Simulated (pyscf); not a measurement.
F–Cu + HO–SiH₃ → H₃Si–O–Cu + HF, a four-centre exchange (singlet surface; Cu–F, H–O broken, Cu–O, F–H formed). PySCF, gas phase, ωB97X-D3(BJ)/def2-SVP geometries. Energies in eV from the separated reactants.

Small-basis levels: PySCF, no dispersion term, spherical d functions. AM1 to PM7: differences of heats of formation from MOPAC, which are fitted to 298 K values and so differ in kind from electronic energies by zero-point and thermal terms. Cost: rough CPU time at the saddle relative to B3LYP/6-31G*+LANL2DZ, from one job on a shared machine.

| level | barrier | reaction energy | cost |
|---|---|---|---|
| HF/STO-3G | -0.42 | -0.02 | 0.1 |
| HF/3-21G | -0.44 | +0.08 | 0.2 |
| SVWN5/6-31G*+LANL2DZ | -1.12 | +0.18 | 1.0 |
| PBE/6-31G*+LANL2DZ | -0.65 | +0.28 | 2 |
| B3LYP/STO-3G | -1.35 | +0.19 | 3 |
| B3LYP/3-21G | -0.74 | +0.21 | 2 |
| B3LYP/6-311+G**+LANL2DZ | -0.51 | +0.06 | 2 |
| B3LYP/def2-SVP | -0.79 | +0.06 | 1 |
| PM7 | 0.24 | -0.49 | – |
| ωB97M-D3(BJ)/def2-TZVP | -0.54 | +0.07 | – |

Against the last row the barrier runs from -0.81 (B3LYP/STO-3G) to +0.79 eV (PM7). ωB97M-D3(BJ)/def2-TZVP has limits of its own. On the reactant side the descent ends in an adduct with a Cu–Si, Cu–H contact (not fully relaxed), 1.32 eV under the separated species and 0.71 eV under the saddle at ωB97X-D3(BJ)/def2-TZVP. On the product side the descent ends in a bound adduct, 0.69 eV under the separated species and 0.07 eV under the saddle at ωB97X-D3(BJ)/def2-TZVP. At ωB97M-D3(BJ) the saddle lies under the separated reactants, which points to a path from their complex (located at ωB97X-D3(BJ) alone). At ωB97M-D3(BJ) the saddle lies under the separated products, which points to a path from their complex (located at ωB97X-D3(BJ) alone), and parting the products costs more than the saddle. This is the saddle that the search found; another between the same sides may lie lower.
